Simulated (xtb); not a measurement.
Job for xtb: GFN2-xTB on H2S (SMILES S), a point of a bond scan (R = 1.074 Å).

```
$ xtb mol.xyz --gfn 2 --sp --chrg 0 --uhf 0
3

S     -0.00036763     0.10310938     0.00000000
H     -0.77392020    -0.64204566     0.00000000
H      0.97319039    -0.82141573     0.00000000
```

Question: Predict the final total energy.

Answer: -4.2081 hartree.
